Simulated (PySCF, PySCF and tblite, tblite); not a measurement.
# C4H5N: conformers and averaged spectra, part 3 of 4

PySCF and tblite. Atoms count from 0.

### Step 16. Single-point energy, conformer 1: PBE0/def2-TZVP in chloroform

Job settings and geometry (Å):

```
{"job": {"xc": "PBE0", "basis": "def2-TZVP", "solvent": "chloroform", "kind": "sp"}, "charge": 0, "multiplicity": 1}
C     -1.623753    -0.419020     0.185712
C     -0.464002    -0.290117    -0.454455
C      0.636921     0.639423    -0.021258
C      1.899497    -0.056635     0.214356
N      2.893197    -0.622105     0.390104
H     -2.397944    -1.098952    -0.177569
H     -1.844545     0.148916     1.095091
H     -0.265550    -0.878935    -1.356857
H      0.820167     1.405225    -0.795761
H      0.354894     1.176855     0.898106
```

Output:

```text
coarse grid: 8512 points
cycle   1  E = -209.9340565984  dE =  4.809e-01  |g| = 4.404e-01  |ddm| = 2.406e+00
cycle   2  E = -209.8298944254  dE =  1.042e-01  |g| = 8.279e-01  |ddm| = 1.108e+00
cycle   3  E = -209.9775085546  dE = -1.476e-01  |g| = 1.175e-01  |ddm| = 7.598e-01
cycle   4  E = -209.9806391004  dE = -3.131e-03  |g| = 3.128e-02  |ddm| = 8.775e-02
cycle   5  E = -209.9808682084  dE = -2.291e-04  |g| = 6.416e-03  |ddm| = 2.578e-02
cycle   6  E = -209.9808783286  dE = -1.012e-05  |g| = 9.748e-04  |ddm| = 7.324e-03
cycle   7  E = -209.9808784967  dE = -1.681e-07  |g| = 5.420e-04  |ddm| = 1.463e-03
final grid: 82688 points
cycle   8  E = -209.9696779090  dE = -3.633e-05  |g| = 5.709e-03  |ddm| = 6.446e-02
cycle   9  E = -209.9696778009  dE =  1.080e-07  |g| = 5.642e-03  |ddm| = 9.570e-03
cycle  10  E = -209.9696857212  dE = -7.920e-06  |g| = 8.983e-04  |ddm| = 4.192e-03
cycle  11  E = -209.9696859004  dE = -1.792e-07  |g| = 2.733e-04  |ddm| = 6.974e-04
cycle  12  E = -209.9696859156  dE = -1.518e-08  |g| = 1.160e-04  |ddm| = 2.025e-04
cycle  13  E = -209.9696859182  dE = -2.594e-09  |g| = 4.510e-05  |ddm| = 8.035e-05
cycle  14  E = -209.9696859186  dE = -4.241e-10  |g| = 6.520e-06  |ddm| = 4.176e-05
converged SCF energy = -209.9696859186
```

Run time: 9.8 s. Hardware: 1 thread of Arm Neoverse V1, shared host; peak memory 0.76 GiB.

Key values: HOMO -8.00 eV, LUMO -0.27 eV; dipole 4.83 D.

### Step 17. Shieldings, conformer 2: PBE0/pcSseg-1 in chloroform

Job settings and geometry (Å):

```
{"job": {"xc": "PBE0", "basis": "pcSseg-1", "solvent": "chloroform", "kind": "nmr", "pop": false}, "charge": 0, "multiplicity": 1}
C     -1.243990    -0.554540     0.639648
C     -0.187295    -0.834421    -0.119782
C      0.973814     0.085350    -0.385863
C      0.876403     1.380310     0.275296
N      0.781897     2.402749     0.808283
H     -2.043628    -1.285816     0.777578
H     -1.347067     0.409473     1.146974
H     -0.111077    -1.808256    -0.615751
H      1.917101    -0.393379    -0.069875
H      1.079288     0.258868    -1.471288
```

Output:

```text
coarse grid: 8512 points
cycle   1  E = -209.7968598953  dE =  4.937e-01  |g| = 4.166e-01  |ddm| = 2.857e+00
cycle   2  E = -209.7011287653  dE =  9.573e-02  |g| = 7.907e-01  |ddm| = 9.204e-01
cycle   3  E = -209.8376715363  dE = -1.365e-01  |g| = 1.060e-01  |ddm| = 5.771e-01
cycle   4  E = -209.8402998334  dE = -2.628e-03  |g| = 2.681e-02  |ddm| = 9.019e-02
cycle   5  E = -209.8404562764  dE = -1.564e-04  |g| = 8.054e-03  |ddm| = 2.331e-02
cycle   6  E = -209.8404713456  dE = -1.507e-05  |g| = 2.545e-03  |ddm| = 7.276e-03
cycle   7  E = -209.8404728607  dE = -1.515e-06  |g| = 5.935e-04  |ddm| = 1.996e-03
final grid: 82688 points
cycle   8  E = -209.8696258476  dE = -1.752e-05  |g| = 5.372e-03  |ddm| = 1.977e-02
cycle   9  E = -209.8696259543  dE = -1.067e-07  |g| = 5.423e-03  |ddm| = 8.705e-03
cycle  10  E = -209.8696334030  dE = -7.449e-06  |g| = 7.053e-04  |ddm| = 4.208e-03
cycle  11  E = -209.8696335166  dE = -1.136e-07  |g| = 1.780e-04  |ddm| = 5.414e-04
cycle  12  E = -209.8696335230  dE = -6.371e-09  |g| = 7.316e-05  |ddm| = 1.531e-04
cycle  13  E = -209.8696335239  dE = -8.680e-10  |g| = 3.572e-05  |ddm| = 6.966e-05
cycle  14  E = -209.8696335241  dE = -2.883e-10  |g| = 5.401e-06  |ddm| = 2.494e-05
converged SCF energy = -209.8696335241

GIAO shielding tensors (ppm)
atom      isotropic    diamagn.    paramagn.     s11        s22        s33       span
  0 C       58.641     255.654    -197.012    -59.150     69.524    165.550    224.700
  1 C       48.371     256.033    -207.662    -74.567     59.434    160.248    234.815
  2 C      161.489     249.199     -87.710    146.372    158.164    179.931     33.559
  3 C       59.021     260.953    -201.931    -57.039    -56.962    291.066    348.105
  4 N      -31.136     341.236    -372.372   -205.344   -184.357    296.294    501.638
  5 H       25.445      29.092      -3.647     22.911     24.635     28.790      5.879
  6 H       25.231      31.862      -6.632     22.494     24.277     28.922      6.428
  7 H       25.293      30.164      -4.871     23.234     25.414     27.230      3.997
  8 H       28.055      27.044       1.011     23.420     26.887     33.859     10.438
  9 H       28.049      27.466       0.583     23.419     26.874     33.854     10.435
```

Run time: 7.9 s. Hardware: 1 thread of Arm Neoverse V1, shared host; peak memory 0.55 GiB.

This run: HOMO -7.89 eV, LUMO 0.05 eV; dipole 4.65 D.

### Step 18. Single-point energy, conformer 2: PBE0/def2-TZVP in chloroform

The job, as its differences from that of step 17:

```diff
@@ -1,2 +1,2 @@
-{"job": {"xc": "PBE0", "basis": "pcSseg-1", "solvent": "chloroform", "kind": "nmr", "pop": false}, "charge": 0, "multiplicity": 1}
+{"job": {"xc": "PBE0", "basis": "def2-TZVP", "solvent": "chloroform", "kind": "sp"}, "charge": 0, "multiplicity": 1}
 C     -1.243990    -0.554540     0.639648
```

Output:

```text
coarse grid: 8512 points
cycle   1  E = -209.9354481341  dE =  4.865e-01  |g| = 4.354e-01  |ddm| = 2.417e+00
cycle   2  E = -209.8388430878  dE =  9.661e-02  |g| = 8.029e-01  |ddm| = 1.131e+00
cycle   3  E = -209.9780281337  dE = -1.392e-01  |g| = 1.231e-01  |ddm| = 7.872e-01
cycle   4  E = -209.9814180935  dE = -3.390e-03  |g| = 3.318e-02  |ddm| = 8.990e-02
cycle   5  E = -209.9816658761  dE = -2.478e-04  |g| = 8.402e-03  |ddm| = 2.669e-02
cycle   6  E = -209.9816818025  dE = -1.593e-05  |g| = 2.690e-03  |ddm| = 7.663e-03
cycle   7  E = -209.9816834415  dE = -1.639e-06  |g| = 7.770e-04  |ddm| = 1.954e-03
final grid: 82688 points
cycle   8  E = -209.9702536643  dE = -3.752e-05  |g| = 5.677e-03  |ddm| = 6.645e-02
cycle   9  E = -209.9702532480  dE =  4.163e-07  |g| = 5.737e-03  |ddm| = 9.451e-03
cycle  10  E = -209.9702613761  dE = -8.128e-06  |g| = 8.515e-04  |ddm| = 4.349e-03
cycle  11  E = -209.9702615284  dE = -1.523e-07  |g| = 2.964e-04  |ddm| = 6.031e-04
cycle  12  E = -209.9702615474  dE = -1.902e-08  |g| = 9.763e-05  |ddm| = 2.327e-04
cycle  13  E = -209.9702615490  dE = -1.572e-09  |g| = 4.588e-05  |ddm| = 1.111e-04
cycle  14  E = -209.9702615494  dE = -4.604e-10  |g| = 7.617e-06  |ddm| = 2.979e-05
converged SCF energy = -209.9702615494
```

Wall time 8.8 s (1 thread of Arm Neoverse V1, shared host); peak memory 0.75 GiB.

In short: HOMO -7.87 eV, LUMO -0.03 eV; dipole 4.79 D.

### Step 19. Boltzmann average: properties at PBE0/pcSseg-1 in chloroform

Job settings and geometry (Å):

```
{"job": {"study": "conf", "smiles": "C=CCC#N", "search": {"seed": 3331, "n_embed": 90, "ff_keep": 14, "window": 4.0, "nmax": 5, "temps": [150, 200, 250, 298.15, 400], "t_ref": 298.15, "order": 0.0005, "geom": true}, "level": {"nmr": {"xc": "PBE0", "basis": "pcSseg-1", "solvent": "chloroform"}, "sp": {"xc": "PBE0", "basis": "def2-TZVP", "solvent": "chloroform"}}, "kind": "conf"}, "charge": 0, "multiplicity": 1}
C     -1.243990    -0.554540     0.639648
C     -0.187295    -0.834421    -0.119782
C      0.973814     0.085350    -0.385863
C      0.876403     1.380310     0.275296
N      0.781897     2.402749     0.808283
H     -2.043628    -1.285816     0.777578
H     -1.347067     0.409473     1.146974
H     -0.111077    -1.808256    -0.615751
H      1.917101    -0.393379    -0.069875
H      1.079288     0.258868    -1.471288
```

Output:

```text
conformer  sym    E(xTB)   E(DFT)   G(298.15 K)  weight  dipole/D
    1     C1      0.000    0.529    0.252   0.3951    4.825
    2     Cs      0.268    0.000    0.000   0.6049    4.788

mean shielding (ppm) by class
class atoms           150 K      200 K      250 K   298.15 K      400 K
  0 C  0             57.796     57.404     57.124      56.93     56.665
  1 C  1             48.201     48.122     48.066     48.027     47.974
  2 C  2            161.311    161.229     161.17    161.129    161.073
  3 C  3              58.84     58.756     58.697     58.655     58.598
  4 N  4            -29.502    -28.744    -28.203    -27.829    -27.316
  5 H  5             25.465     25.474      25.48     25.485     25.491
  6 H  6             25.292      25.32      25.34     25.354     25.374
  7 H  7             25.278     25.271     25.267     25.263     25.259
  8 H  8,9           28.067     28.074     28.078     28.082     28.086
```

Run time: 35 s. Hardware: 1 thread of Arm Neoverse V1, shared host. This counts the runs that the step sums up.

Against the first level, at 298 K (shifts, ppm; largest changes first):

| atoms | PBE0/pcSseg-1 | PBE0/pcSseg-1 in chloroform | change |
| --- | --- | --- | --- |
| N4 | 311.2 | 295.6 | -15.6 |
| C3 | 120.8 | 126.5 | +5.7 |
| C1 | 135.1 | 137.1 | +2.0 |
| C2 | 23.4 | 24.0 | +0.6 |
| C0 | 127.9 | 128.2 | +0.4 |
| H8, H9 | 2.86 | 3.16 | +0.30 |
| H7 | 5.78 | 5.98 | +0.21 |
| H6 | 5.97 | 5.89 | -0.08 |
| H5 | 5.70 | 5.76 | +0.06 |

Weights: from PBE0/def2-TZVP energies 1: 29 %, 2: 71 %; from PBE0/def2-TZVP in chloroform energies 1: 40 %, 2: 60 % (with a dispersion term where the level has one and the same thermal terms, so they don't follow from the SCF energies alone). Times: 38 s and 35 s.

### Step 20. Shieldings, conformer 1: PBE0/pcSseg-1 in acetone

Job settings and geometry (Å):

```
{"job": {"xc": "PBE0", "basis": "pcSseg-1", "solvent": "acetone", "kind": "nmr", "pop": false}, "charge": 0, "multiplicity": 1}
C     -1.623753    -0.419020     0.185712
C     -0.464002    -0.290117    -0.454455
C      0.636921     0.639423    -0.021258
C      1.899497    -0.056635     0.214356
N      2.893197    -0.622105     0.390104
H     -2.397944    -1.098952    -0.177569
H     -1.844545     0.148916     1.095091
H     -0.265550    -0.878935    -1.356857
H      0.820167     1.405225    -0.795761
H      0.354894     1.176855     0.898106
```

Output:

```text
coarse grid: 8512 points
cycle   1  E = -209.7999339392  dE =  4.834e-01  |g| = 4.152e-01  |ddm| = 2.811e+00
cycle   2  E = -209.7089398746  dE =  9.099e-02  |g| = 7.774e-01  |ddm| = 8.956e-01
cycle   3  E = -209.8397343939  dE = -1.308e-01  |g| = 9.890e-02  |ddm| = 5.505e-01
cycle   4  E = -209.8420445819  dE = -2.310e-03  |g| = 2.413e-02  |ddm| = 8.206e-02
cycle   5  E = -209.8421810832  dE = -1.365e-04  |g| = 5.451e-03  |ddm| = 2.080e-02
cycle   6  E = -209.8421884282  dE = -7.345e-06  |g| = 1.175e-03  |ddm| = 5.457e-03
final grid: 82688 points
cycle   7  E = -209.8717565238  dE = -1.759e-05  |g| = 5.209e-03  |ddm| = 1.922e-02
cycle   8  E = -209.8717568654  dE = -3.416e-07  |g| = 5.155e-03  |ddm| = 7.855e-03
cycle   9  E = -209.8717636808  dE = -6.815e-06  |g| = 6.330e-04  |ddm| = 3.794e-03
cycle  10  E = -209.8717637708  dE = -8.999e-08  |g| = 1.743e-04  |ddm| = 5.467e-04
cycle  11  E = -209.8717637765  dE = -5.692e-09  |g| = 7.166e-05  |ddm| = 1.341e-04
cycle  12  E = -209.8717637774  dE = -8.984e-10  |g| = 3.490e-05  |ddm| = 5.746e-05
cycle  13  E = -209.8717637777  dE = -2.747e-10  |g| = 4.004e-06  |ddm| = 2.590e-05
converged SCF energy = -209.8717637777

GIAO shielding tensors (ppm)
atom      isotropic    diamagn.    paramagn.     s11        s22        s33       span
  0 C       53.998     254.598    -200.600    -61.968     68.083    155.879    217.847
  1 C       47.498     255.915    -208.418    -73.975     60.234    156.234    230.208
  2 C      160.738     247.857     -87.119    145.865    159.551    176.797     30.932
  3 C       56.456     260.338    -203.882    -61.890    -60.221    291.480    353.369
  4 N      -17.220     341.305    -358.525   -181.314   -171.007    300.661    481.975
  5 H       25.502      28.858      -3.356     22.733     24.721     29.053      6.320
  6 H       25.481      30.202      -4.722     22.103     25.021     29.318      7.215
  7 H       25.182      30.713      -5.532     23.108     24.587     27.849      4.741
  8 H       27.893      26.911       0.982     23.666     26.645     33.369      9.703
  9 H       28.126      28.562      -0.437     24.293     27.556     32.529      8.236
```

It took 7.6 s on 1 thread of Arm Neoverse V1, shared host; peak memory 0.54 GiB.

In short: HOMO -7.96 eV, LUMO -0.16 eV; dipole 4.98 D.

### Step 21. Single-point energy, conformer 1: PBE0/def2-TZVP in acetone

The job, as its differences from that of step 20:

```diff
@@ -1,2 +1,2 @@
-{"job": {"xc": "PBE0", "basis": "pcSseg-1", "solvent": "acetone", "kind": "nmr", "pop": false}, "charge": 0, "multiplicity": 1}
+{"job": {"xc": "PBE0", "basis": "def2-TZVP", "solvent": "acetone", "kind": "sp"}, "charge": 0, "multiplicity": 1}
 C     -1.623753    -0.419020     0.185712
```

Output:

```text
coarse grid: 8512 points
cycle   1  E = -209.9386344996  dE =  4.764e-01  |g| = 4.341e-01  |ddm| = 2.406e+00
cycle   2  E = -209.8461525144  dE =  9.248e-02  |g| = 7.915e-01  |ddm| = 1.054e+00
cycle   3  E = -209.9804043305  dE = -1.343e-01  |g| = 1.156e-01  |ddm| = 7.191e-01
cycle   4  E = -209.9834164691  dE = -3.012e-03  |g| = 2.989e-02  |ddm| = 8.489e-02
cycle   5  E = -209.9836260365  dE = -2.096e-04  |g| = 6.251e-03  |ddm| = 2.426e-02
cycle   6  E = -209.9836355363  dE = -9.500e-06  |g| = 1.098e-03  |ddm| = 7.310e-03
final grid: 82688 points
cycle   7  E = -209.9724278868  dE = -3.635e-05  |g| = 5.478e-03  |ddm| = 6.453e-02
cycle   8  E = -209.9724282349  dE = -3.481e-07  |g| = 5.261e-03  |ddm| = 8.272e-03
cycle   9  E = -209.9724351675  dE = -6.933e-06  |g| = 5.361e-04  |ddm| = 3.598e-03
cycle  10  E = -209.9724352222  dE = -5.466e-08  |g| = 2.661e-04  |ddm| = 5.355e-04
cycle  11  E = -209.9724352384  dE = -1.622e-08  |g| = 8.670e-05  |ddm| = 1.852e-04
cycle  12  E = -209.9724352399  dE = -1.477e-09  |g| = 3.332e-05  |ddm| = 9.961e-05
cycle  13  E = -209.9724352401  dE = -2.157e-10  |g| = 9.206e-06  |ddm| = 2.528e-05
converged SCF energy = -209.9724352401
```

Wall time 8.3 s (1 thread of Arm Neoverse V1, shared host); peak memory 0.76 GiB.

This run: HOMO -7.93 eV, LUMO -0.22 eV; dipole 5.09 D.

### Step 22. Shieldings, conformer 2: PBE0/pcSseg-1 in acetone

Job settings and geometry (Å):

```
{"job": {"xc": "PBE0", "basis": "pcSseg-1", "solvent": "acetone", "kind": "nmr", "pop": false}, "charge": 0, "multiplicity": 1}
C     -1.243990    -0.554540     0.639648
C     -0.187295    -0.834421    -0.119782
C      0.973814     0.085350    -0.385863
C      0.876403     1.380310     0.275296
N      0.781897     2.402749     0.808283
H     -2.043628    -1.285816     0.777578
H     -1.347067     0.409473     1.146974
H     -0.111077    -1.808256    -0.615751
H      1.917101    -0.393379    -0.069875
H      1.079288     0.258868    -1.471288
```

Output:

```text
coarse grid: 8512 points
cycle   1  E = -209.8013303291  dE =  4.893e-01  |g| = 4.100e-01  |ddm| = 2.856e+00
cycle   2  E = -209.7168689902  dE =  8.446e-02  |g| = 7.545e-01  |ddm| = 8.835e-01
cycle   3  E = -209.8403317646  dE = -1.235e-01  |g| = 1.039e-01  |ddm| = 5.453e-01
cycle   4  E = -209.8428479079  dE = -2.516e-03  |g| = 2.534e-02  |ddm| = 8.659e-02
cycle   5  E = -209.8429889636  dE = -1.411e-04  |g| = 7.643e-03  |ddm| = 2.162e-02
cycle   6  E = -209.8430024836  dE = -1.352e-05  |g| = 2.406e-03  |ddm| = 6.851e-03
cycle   7  E = -209.8430038355  dE = -1.352e-06  |g| = 5.667e-04  |ddm| = 1.888e-03
final grid: 82688 points
cycle   8  E = -209.8721462376  dE = -1.760e-05  |g| = 5.348e-03  |ddm| = 1.975e-02
cycle   9  E = -209.8721464891  dE = -2.515e-07  |g| = 5.349e-03  |ddm| = 8.577e-03
cycle  10  E = -209.8721537248  dE = -7.236e-06  |g| = 6.915e-04  |ddm| = 4.108e-03
cycle  11  E = -209.8721538327  dE = -1.079e-07  |g| = 1.800e-04  |ddm| = 5.161e-04
cycle  12  E = -209.8721538388  dE = -6.127e-09  |g| = 7.999e-05  |ddm| = 1.560e-04
cycle  13  E = -209.8721538399  dE = -1.128e-09  |g| = 3.307e-05  |ddm| = 7.177e-05
cycle  14  E = -209.8721538402  dE = -2.544e-10  |g| = 5.000e-06  |ddm| = 2.356e-05
converged SCF energy = -209.8721538402

GIAO shielding tensors (ppm)
atom      isotropic    diamagn.    paramagn.     s11        s22        s33       span
  0 C       59.485     255.859    -196.374    -57.901     70.866    165.490    223.391
  1 C       47.428     256.019    -208.591    -76.098     57.701    160.682    236.779
  2 C      161.449     249.253     -87.805    145.950    158.289    180.107     34.157
  3 C       57.454     260.949    -203.494    -59.308    -59.161    290.831    350.139
  4 N      -25.912     341.812    -367.723   -197.967   -176.739    296.971    494.938
  5 H       25.437      29.098      -3.662     22.939     24.579     28.792      5.853
  6 H       25.292      31.975      -6.683     22.575     24.339     28.961      6.386
  7 H       25.188      30.072      -4.884     23.117     25.323     27.124      4.007
  8 H       27.932      26.875       1.057     23.283     26.723     33.790     10.506
  9 H       27.925      27.298       0.628     23.282     26.710     33.785     10.503
```

Wall time 7.3 s (1 thread of Arm Neoverse V1, shared host); peak memory 0.55 GiB.

Key values: HOMO -7.84 eV, LUMO 0.09 eV; dipole 4.94 D.

### Step 23. Single-point energy, conformer 2: PBE0/def2-TZVP in acetone

The job, as its differences from that of step 22:

```diff
@@ -1,2 +1,2 @@
-{"job": {"xc": "PBE0", "basis": "pcSseg-1", "solvent": "acetone", "kind": "nmr", "pop": false}, "charge": 0, "multiplicity": 1}
+{"job": {"xc": "PBE0", "basis": "def2-TZVP", "solvent": "acetone", "kind": "sp"}, "charge": 0, "multiplicity": 1}
 C     -1.243990    -0.554540     0.639648
```

Output:

```text
coarse grid: 8512 points
cycle   1  E = -209.9399908951  dE =  4.820e-01  |g| = 4.291e-01  |ddm| = 2.417e+00
cycle   2  E = -209.8546344880  dE =  8.536e-02  |g| = 7.672e-01  |ddm| = 1.064e+00
cycle   3  E = -209.9808370765  dE = -1.262e-01  |g| = 1.206e-01  |ddm| = 7.385e-01
cycle   4  E = -209.9840764900  dE = -3.239e-03  |g| = 3.168e-02  |ddm| = 8.660e-02
cycle   5  E = -209.9843037512  dE = -2.273e-04  |g| = 7.986e-03  |ddm| = 2.516e-02
cycle   6  E = -209.9843180886  dE = -1.434e-05  |g| = 2.523e-03  |ddm| = 7.432e-03
cycle   7  E = -209.9843195236  dE = -1.435e-06  |g| = 7.493e-04  |ddm| = 1.889e-03
final grid: 82688 points
cycle   8  E = -209.9728816006  dE = -3.760e-05  |g| = 5.657e-03  |ddm| = 6.630e-02
cycle   9  E = -209.9728813718  dE =  2.288e-07  |g| = 5.656e-03  |ddm| = 9.305e-03
cycle  10  E = -209.9728892508  dE = -7.879e-06  |g| = 8.322e-04  |ddm| = 4.297e-03
cycle  11  E = -209.9728893928  dE = -1.420e-07  |g| = 3.027e-04  |ddm| = 5.838e-04
cycle  12  E = -209.9728894116  dE = -1.874e-08  |g| = 1.118e-04  |ddm| = 2.496e-04
cycle  13  E = -209.9728894139  dE = -2.274e-09  |g| = 4.154e-05  |ddm| = 1.145e-04
cycle  14  E = -209.9728894142  dE = -3.864e-10  |g| = 7.067e-06  |ddm| = 2.659e-05
converged SCF energy = -209.9728894142
```

Run time: 9.1 s. Hardware: 1 thread of Arm Neoverse V1, shared host; peak memory 0.75 GiB.

In short: HOMO -7.82 eV, LUMO 0.02 eV; dipole 5.10 D.

(Continued in part 4 of 4.)
